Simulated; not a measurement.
Input file:

```yaml
crystal:
  periodic: [false, false, false]
  atoms:
    - {symbol: B, position_ang: [-0.384798, 0.000000, 0.646364]}
    - {symbol: Be, position_ang: [0.443835, 0.000000, -0.965982]}
    - {symbol: H, position_ang: [0.158872, 0.000000, 1.704231]}
basis:
  gaussian: {orbitals: 6-31G, point_charges: [{charge: -1.00, position_ang: [4.744, 0.331, -0.390]}]}
magnetization: {spin_polarized: false, initial_magnetization: 3}
correlation: {method: fic_nevpt4_sd, electrons: valence, active_space: {window: {electrons: 2, orbitals: 5}}}
```

```sh
$ dft run in.yaml --threads 1 --pin off --events-out ev --progress --plain --max-ram 2393MiB
```

(1) One thing in this input was set wrong on purpose, beside settings that are merely unusual. What is the gravest fault, and what does the program do?

Answers

(1) Multiplicity of wrong parity. How the run ends: refused.
```
Error: a molecule whose nuclei and cores have a total charge of 10 cannot have a net charge of 0 together with 3 unpaired electrons
```

The calculation behind this (3 atoms in its input) lasted 0.03 s of wall time on one thread of Intel Xeon at 2.6 GHz. The host was shared with other jobs. The program was a development build.
